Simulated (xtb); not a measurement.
xtb input (GFN-FF):

```bash
xtb mol.xyz --gfnff --opt tight --chrg 0 --uhf 0
```
mol.xyz:
```
4

O      0.01545466     0.72381182    -0.07020381
O     -0.01124373    -0.72607760    -0.04190313
H      0.80569804     0.89668240     0.46138431
H     -0.83938551    -0.87855617     0.43547118
```

End of the output:

```
         :::::::::::::::::::::::::::::::::::::::::::::::::::::
         ::                     SUMMARY                     ::
         :::::::::::::::::::::::::::::::::::::::::::::::::::::
         :: total energy              -0.445848512837 Eh    ::
         :: gradient norm              0.000162062711 Eh/a0 ::
         ::.................................................::
         :: bond energy               -0.379740182405 Eh    ::
         :: angle energy               0.000013982144 Eh    ::
         :: torsion energy             0.001658972703 Eh    ::
         :: repulsion energy           0.029734866216 Eh    ::
         :: electrostat energy        -0.097149534807 Eh    ::
         :: dispersion energy         -0.000366812586 Eh    ::
         :: HB energy                  0.000000000000 Eh    ::
         :: XB energy                  0.000000000000 Eh    ::
         :: bonded atm energy          0.000000195899 Eh    ::
         :: external energy            0.000000000000 Eh    ::
         :: add. restraining           0.000000000000 Eh    ::
         :: total charge              -0.000000000000 e     ::
         :::::::::::::::::::::::::::::::::::::::::::::::::::::

           -------------------------------------------------
          |                Property Printout                |
           -------------------------------------------------

molecular dipole:
                 x           y           z       tot (Debye)
 q only:       -0.012       0.006       0.320       0.814
           -------------------------------------------------
          |                Geometry Summary                 |
           -------------------------------------------------

      molecular mass/u    :       34.0146913
   center of mass at/Å    :       -0.0035479       0.0019516       0.0947120
  moments of inertia/u·Å² :        0.1600060E+01   0.1918710E+02   0.2058573E+02
rotational constants/cm⁻¹ :        0.1053563E+02   0.8785921E+00   0.8188988E+00

 * 3 selected distances

     #   Z          #   Z                                           value/Å
     1   8 O        2   8 O                                       1.4593231 (max)
     1   8 O        3   1 H                                       0.9699736
     2   8 O        4   1 H                                       0.9699623 (min)

 * 2 distinct bonds (by element types)

   Z      Z             #   av. dist./Å        max./Å        min./Å
   1 H    8 O           2     0.9699680     0.9699736     0.9699623
   8 O    8 O           1     1.4593231     1.4593231     1.4593231

optimized geometry written to: xtbopt.xyz

           -------------------------------------------------
          | TOTAL ENERGY               -0.445848512837 Eh   |
          | GRADIENT NORM               0.000162062711 Eh/α |
           -------------------------------------------------
########################################################################
[WARNING] Runtime exception occurred
-1- gfnff_setup: Could not read topology file.
########################################################################

------------------------------------------------------------------------
------------------------------------------------------------------------
 total:
Note: The following floating-point exceptions are signalling: IEEE_UNDERFLOW_FLAG IEEE_DENORMAL
normal termination of xtb
 SCF:
 ANC optimizer:
```
